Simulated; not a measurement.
Saddle point of C₂H₄FO, doublet (CH₂F ([CH2][F]) + CH₂O ([CH2][O]) → C₂H₄FO ([O][CH2][CH2][F]); bonds formed: C1–C3), PBE0-D4/def2-TZVP structure:

```
8
angstrom
C -0.9459 -0.5280 -0.4617
O -1.4459 -1.1797 0.4372
C 0.8448 0.4519 0.4729
F 1.4264 1.1777 -0.4746
H -0.2651 -0.9866 -1.2048
H -1.3177 0.4808 -0.7264
H 1.3843 -0.4505 0.7368
H 0.3191 1.0346 1.2206
```

Energies are electronic, without zero-point energy. Barriers and step energies count from the start structure reached by relaxing down the imaginary mode; all methods use the PBE0-D4 structures, on which another method's saddle can fall below an end. Program: an electronic-structure code. Basis: def2-TZVPP, with def2-QZVPP for the basis limit. Cores are frozen in the correlated methods; orbitals are unrestricted. B3LYP uses VWN-RPA correlation. Extrapolation: Hartree–Fock as exp(−7.88 √X), correlation as X^−2.97.

```json
{"method": "SPW92", "barrier (eV)": "?", "step energy (eV)": "-0.960"}
{"method": "PBE-D4", "barrier (eV)": "-0.025", "step energy (eV)": "-0.651"}
{"method": "BLYP-D4", "barrier (eV)": "0.034", "step energy (eV)": "-0.459"}
{"method": "r2SCAN-D4", "barrier (eV)": "0.012", "step energy (eV)": "-0.704"}
{"method": "B97M-V", "barrier (eV)": "0.086", "step energy (eV)": "-0.747"}
{"method": "PBE0-D4", "barrier (eV)": "0.056", "step energy (eV)": "-0.812"}
{"method": "B3LYP-D4", "barrier (eV)": "0.095", "step energy (eV)": "-0.610"}
{"method": "r2SCAN0-D4", "barrier (eV)": "?", "step energy (eV)": "-0.838"}
{"method": "BHLYP-D4", "barrier (eV)": "0.174", "step energy (eV)": "-0.822"}
{"method": "CAM-B3LYP-D4", "barrier (eV)": "0.136", "step energy (eV)": "-0.703"}
{"method": "wB97X-V", "barrier (eV)": "?", "step energy (eV)": "-0.781"}
{"method": "wB97M-V", "barrier (eV)": "0.139", "step energy (eV)": "-0.708"}
{"method": "B2PLYP", "barrier (eV)": "0.179", "step energy (eV)": "-0.547"}
{"method": "PBE-QIDH", "barrier (eV)": "0.173", "step energy (eV)": "-0.775"}
{"method": "RPA on PBE", "barrier (eV)": "0.172", "step energy (eV)": "-0.616"}
{"method": "HF", "barrier (eV)": "0.358", "step energy (eV)": "-0.858"}
{"method": "MP2", "barrier (eV)": "0.439", "step energy (eV)": "-0.413"}
{"method": "CCSD", "barrier (eV)": "0.233", "step energy (eV)": "-0.640"}
{"method": "CCSD(T)", "barrier (eV)": "0.201", "step energy (eV)": "-0.592"}
```

(1) Fill in the withheld barriers. (To be estimated.)

No T1 diagnostic of these runs exceeds 0.026. ⟨S²⟩ of the unrestricted Hartree–Fock references: 0.76 to 0.89 (a pure state has 0.75). The unrestricted reference is spin-contaminated, which hurts MP2 most.

Answers

(1) By the calculation: wB97X-V 0.125; SPW92 -0.202; r2SCAN0-D4 0.070 eV. Each is the energy of the saddle less that of the start structure, by the same method.

For comparison, the barrier by CCSD(T) at an estimated basis limit (MP2 extrapolated from triple and quadruple zeta, plus CCSD(T) − MP2 in triple zeta) is 0.199 eV.

Labels in which every atom is bracketed show which atoms are joined, not bond orders.

For scale, one of the runs: CCSD(T)/def2-TZVPP, 180 basis functions (an equivalent command: `dft run in.yaml --threads 4`). The run took 91 s on 4 CPU threads (shared host), with 5 GiB of host memory at its peak.
